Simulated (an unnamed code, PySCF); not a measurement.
A molecule has these computed properties:

- atomisation energy De (CCSD(T)/CBS(aug-cc-pV(T+d)Z,aug-cc-pV(Q+d)Z), the unnamed code; geometry B3LYP-D3(BJ)/def2-TZVP (unnamed code). Frozen core, no spin-orbit coupling): 1244.9 kJ/mol
- highest occupied level (B3LYP/def2-TZVPD, PySCF; gas phase, geometry ωB97X-D3(BJ)/def2-TZVP): -9.75 eV
- dipole moment (r2SCAN/def2-TZVPD, PySCF; gas phase, geometry ωB97X-D3(BJ)/def2-TZVP): 0.00 D
- mean static polarisability (r2SCAN/def2-TZVPD, PySCF; gas phase, geometry ωB97X-D3(BJ)/def2-TZVP): 30.3 bohr³
- highest occupied level (r2SCAN/def2-TZVPD, PySCF; gas phase, geometry ωB97X-D3(BJ)/def2-TZVP): -8.79 eV
- mean static polarisability (PBE/def2-TZVPD, PySCF; gas phase, geometry ωB97X-D3(BJ)/def2-TZVP): 31.3 bohr³
- vertical electron affinity (to the doublet; negative means unbound) (RI-MP2/CBS(aug-cc-pV(T+d)Z,aug-cc-pV(Q+d)Z)+[CCSD(T)-MP2]/aug-cc-pV(T+d)Z, the unnamed code; geometry B3LYP-D3(BJ)/def2-TZVP (unnamed code). Frozen core, no spin-orbit coupling): 1.48 eV
- mean static polarisability (M06-2X/def2-TZVPD, PySCF; gas phase, geometry ωB97X-D3(BJ)/def2-TZVP): 28.3 bohr³
- mean static polarisability (B3LYP/def2-TZVPD, PySCF; gas phase, geometry ωB97X-D3(BJ)/def2-TZVP): 29.8 bohr³

Q: Which substance is it?
A) Cl2OTi (SMILES [O]=[Ti]([Cl])[Cl])
B) OSi⁺ (cation of SMILES O=[Si], charge +1, multiplicity 2)
C) H2O (SMILES O)
D) O2Si (SMILES O=[Si]=O)

A: D, O2Si (SMILES O=[Si]=O). The others differ: Cl2OTi (SMILES [O]=[Ti]([Cl])[Cl]) has dipole moment 0.57 D (r2SCAN/def2-TZVPD, PySCF; gas phase, geometry ωB97X-D3(BJ)/def2-SVP) and mean static polarisability 66.5 bohr³ (PBE/def2-TZVPD, PySCF; gas phase, geometry ωB97X-D3(BJ)/def2-SVP); H2O (SMILES O) has mean static polarisability 9.86 bohr³ (B3LYP/def2-TZVPD, PySCF; gas phase, geometry B3LYP-D3(BJ)/def2-TZVPD) and mean static polarisability 9.38 bohr³ (M06-2X/def2-TZVPD, PySCF; gas phase, geometry PBE0-D3(BJ)/def2-TZVPD); OSi⁺ (cation of SMILES O=[Si], charge +1, multiplicity 2) has mean static polarisability 24.6 bohr³ (PBE/def2-TZVPD, PySCF; gas phase, geometry B3LYP-D3(BJ)/def2-TZVPD).
